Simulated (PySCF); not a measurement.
**Core-level binding energies of methyl propanoate**

Methyl propanoate, C₄H₈O₂.
Geometry (PBE0-D3(BJ)/def2-SVP, Å), atoms numbered from 1 in this order:
```xyz
14
C4H8O2 angstrom
C     -2.221    0.214   -0.674
C     -1.087   -0.499    0.034
C      0.256    0.129   -0.224
O      0.467    1.056   -0.963
O      1.220   -0.482    0.477
C      2.531    0.024    0.300
H     -2.050    0.242   -1.759
H     -2.308    1.256   -0.334
H     -3.179   -0.292   -0.487
H     -1.013   -1.556   -0.277
H     -1.233   -0.535    1.126
H      3.170   -0.513    1.011
H      2.565    1.106    0.494
H      2.883   -0.151   -0.729
```

Method: PySCF 2.14.0, delta-SCF UKS SCAN, pcX-2 on the ionised atom, pcseg-1 elsewhere, spin-free X2C. Each binding energy is the total energy of the core-ionised species, with the hole localised on one atom, minus that of the ground state; both are solved self-consistently, so orbital relaxation is included.

Task: List the computed XPS lines with their assignment.

Result: 
| atom(s) | bonded to | level | binding energy (eV) | above the level's lowest (eV) | count |
| --- | --- | --- | --- | --- | --- |
| C1 | C and 3 H | C 1s | 290.79 | 0.00 | 1 |
| C2 | 2 C and 2 H | C 1s | 291.18 | +0.39 | 1 |
| C3 | O (double bond), O and C | C 1s | 294.40 | +3.61 | 1 |
| O4 | C (double bond) | O 1s | 537.63 | 0.00 | 1 |
| O5 | 2 C | O 1s | 539.42 | +1.79 | 1 |
| C6 | O and 3 H | C 1s | 292.56 | +1.77 | 1 |

Lowest listed C 1s: C1, bonded to C and 3 H. Highest, 3.61 eV above it: C3, bonded to O (double bond), O and C.

Lowest listed O 1s: O4, bonded to C (double bond). Highest, 1.79 eV above it: O5, bonded to 2 C.

Task: Which photon energy gives electrons from O 1s of O5 a kinetic energy of 200 eV, and what is their de Broglie wavelength?

Result: hν = 539.42 + 200 = 739.42 eV, recoil neglected; λ = 12.264 Å/√(E/eV) = 0.87 Å.

Task: Which photon wavelength matches the O 1s of O5 threshold?

Result: λ = hc/E = 12398.42 eV Å / 539.42 eV = 22.985 Å.

One conformer (not necessarily the lowest) at the PBE0-D3(BJ)/def2-SVP geometry, without solvent, vibrations or thermal averaging.

Timing: the PySCF run behind this (14 atoms in its input) needed 28 s of wall time on one thread (processor not recorded).
